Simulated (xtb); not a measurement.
**C3H9N+ (SMILES CC(C)[NH2+]) at GFN2-xTB**

Wanted: a geometry optimisation of C3H9N+. 

Program for the calculation: xtb 6.7.1.

## 1. The structure to begin with

C3H9N+: 13 atoms, total charge +1, spin state doublet. As SMILES, `CC(C)[NH2+]`. All atoms were displaced at random from a relaxed shape. The run starts from this shape.

Bond lengths: C1–C2 1.468 Å, C2–C3 1.525 Å, C2–N4 1.327 Å, C1–H5 1.061 Å, C1–H6 1.142 Å, C1–H7 1.105 Å, C2–H8 1.155 Å, C3–H9 1.035 Å, C3–H10 1.139 Å, C3–H11 1.171 Å, N4–H12 1.046 Å, N4–H13 0.984 Å. Some angles: C1–C2–C3 112.3°, C1–C2–N4 115.8°, C3–C2–N4 117.2°, C1–C2–H8 103.4°, C3–C2–H8 96.5°, N4–C2–H8 108.7°, C2–C1–H5 118.7°, C2–C1–H6 111.0°, C2–C1–H7 116.5°, C2–C3–H9 118.4°.

## 2. A structure relaxation at GFN2-xTB

Contents of xcontrol:

```
$opt
   hessian=old
$end
```

Contents of coord:

```
$coord
     -1.620062206642      1.565430224379     -1.249373530035  c
     -0.249198184054     -0.596624332067     -0.181451502487  c
      2.583746941156     -0.108659252166      0.010450185469  c
     -1.350133727000     -1.733124520678      1.763303446888  n
     -3.555217347303      1.340420534720     -1.719972026851  h
     -1.601372815269      3.239519700923      0.111777300272  h
     -0.796689636881      2.438067954208     -2.957402487778  h
     -0.146491569181     -2.001956959167     -1.847263978605  h
      3.532540633808      0.507485950768     -1.585782574741  h
      3.574851601738     -1.906015563820      0.659155369531  h
      2.952300227242      1.354328918997      1.630455700327  h
     -3.265597921443     -1.369182166336      2.090037093836  h
     -0.439058967796     -2.869927065469      2.918776485791  h
$end
```

On the command line:

```console
xtb coord --chrg 1 --uhf 1 --input xcontrol --opt normal | tee run.log
```

Output:

```text
* xtb version 6.7.1
[...]
          :  # basis functions                  25          :
[...]
          :  # electrons                        25          :
[...]
          :  Hamiltonian                  GFN2-xTB          :
[...]
          :  net charge                          1          :
          :  unpaired electrons                  1          :
[...]
   *** convergence criteria satisfied after 10 iterations ***
[...]
   *** GEOMETRY OPTIMIZATION CONVERGED AFTER 11 ITERATIONS ***
[...]
   *** convergence criteria satisfied after 3 iterations ***
[...]
         ::                     SUMMARY                     ::
         :::::::::::::::::::::::::::::::::::::::::::::::::::::
         :: total energy             -13.434382397467 Eh    ::
         :: gradient norm              0.000685325994 Eh/a0 ::
         :: HOMO-LUMO gap             10.691141545636 eV    ::
         ::.................................................::
         :: SCC energy               -13.633351866771 Eh    ::
         :: -> isotropic ES            0.100071791855 Eh    ::
         :: -> anisotropic ES         -0.012821188656 Eh    ::
         :: -> anisotropic XC          0.012619831903 Eh    ::
         :: -> dispersion             -0.004571415903 Eh    ::
         :: repulsion energy           0.198969469303 Eh    ::
         :: add. restraining           0.000000000000 Eh    ::
         :: total charge               1.000000000000 e     ::
         :::::::::::::::::::::::::::::::::::::::::::::::::::::
[...]
        13        1.0000           -0.5990680             -16.3015 (HOMO)
        14                         -0.2061757              -5.6103 (LUMO)
[...]
     #   Z          covCN         q      C6AA      α(0)
     1   6 c        3.754    -0.142    23.286     6.881
     2   6 c        3.778     0.068    19.463     6.285
     3   6 c        3.754    -0.141    23.275     6.879
     4   7 n        2.637    -0.153    24.327     7.325
     5   1 h        0.925     0.103     1.759     2.074
     6   1 h        0.924     0.127     1.558     1.952
     7   1 h        0.925     0.107     1.718     2.050
     8   1 h        0.919     0.215     1.027     1.585
     9   1 h        0.925     0.108     1.717     2.049
    10   1 h        0.925     0.102     1.763     2.076
    11   1 h        0.924     0.127     1.556     1.950
    12   1 h        0.860     0.239     0.926     1.507
    13   1 h        0.860     0.239     0.927     1.508
[...]
     #   Z sym  total        # sym  WBO       # sym  WBO       # sym  WBO
 ---------------------------------------------------------------------------
     1   6 c    3.963 --     2 c    0.980     7 h    0.975     5 h    0.964
                             6 h    0.921
     2   6 c    3.948 --     4 n    1.216     1 c    0.980     3 c    0.976
                             8 h    0.748
     3   6 c    3.962 --     2 c    0.976     9 h    0.975    10 h    0.965
                            11 h    0.921
     4   7 n    3.389 --     2 c    1.216    13 h    0.924    12 h    0.924
                             8 h    0.101
     5   1 h    0.989 --     1 c    0.964
     6   1 h    0.982 --     1 c    0.921
     7   1 h    0.988 --     1 c    0.975
     8   1 h    0.919 --     2 c    0.748     4 n    0.101
     9   1 h    0.988 --     3 c    0.975
[...]
molecular dipole:
                 x           y           z       tot (Debye)
 q only:       -0.399      -0.601       0.311
   full:       -0.482      -0.724       0.399       2.432
molecular quadrupole (traceless):
[...]
          | TOTAL ENERGY              -13.434382397467 Eh   |
          | GRADIENT NORM               0.000685325994 Eh/α |
          | HOMO-LUMO GAP              10.691141545636 eV   |
           -------------------------------------------------
[...]
```

Standard error:

```text
normal termination of xtb
```

Wall time 0.075 s (1 thread of Intel Xeon Platinum 8488C (Sapphire Rapids), shared host).

Step by step:

```tsv
step	energy from the first frame kept (eV)
0	0.0000
1	-0.4153
2	-0.4834
3	-0.4880
4	-0.4895
5	-0.4898
6	-0.4902
7	-0.4904
8	-0.4906
9	-0.4907
10	-0.4908
```

After the run. Bond lengths: C1–C2 1.523 Å, C2–C3 1.524 Å, C2–N4 1.389 Å, C1–H5 1.088 Å, C1–H6 1.091 Å, C1–H7 1.086 Å, C2–H8 1.125 Å, C3–H9 1.086 Å, C3–H10 1.088 Å, C3–H11 1.091 Å, N4–H12 1.010 Å, N4–H13 1.010 Å. Some angles: C1–C2–C3 116.1°, C1–C2–N4 113.7°, C3–C2–N4 113.6°, C1–C2–H8 102.7°, C3–C2–H8 102.4°, N4–C2–H8 106.6°, C2–C1–H5 112.2°, C2–C1–H6 109.1°, C2–C1–H7 110.8°, C2–C3–H9 110.8°.

## 3. Summary of results

At GFN2-xTB:

| quantity | value |
| --- | --- |
| total energy at the end | -13.43438 Eh |
| HOMO energy (partly filled) | -16.30 eV |
| LUMO energy | -5.61 eV |
| dispersion energy | -12.00 kJ/mol |
| mean polarisability (D4 model) | 44.1 bohr³ |

In words: At the final geometry: Bond lengths: C1–C2 1.523 Å, C2–C3 1.524 Å, C2–N4 1.389 Å, C1–H5 1.088 Å, C1–H6 1.091 Å, C1–H7 1.086 Å, C2–H8 1.125 Å, C3–H9 1.086 Å, C3–H10 1.088 Å, C3–H11 1.091 Å, N4–H12 1.010 Å, N4–H13 1.010 Å. Some angles: C1–C2–C3 116.1°, C1–C2–N4 113.7°, C3–C2–N4 113.6°, C1–C2–H8 102.7°, C3–C2–H8 102.4°, N4–C2–H8 106.6°, C2–C1–H5 112.2°, C2–C1–H6 109.1°, C2–C1–H7 110.8°, C2–C3–H9 110.8°. The optimisation took 11 steps and changed the energy by -0.491 eV. Mulliken charges run from -0.15 on N4 to +0.24 on H12.
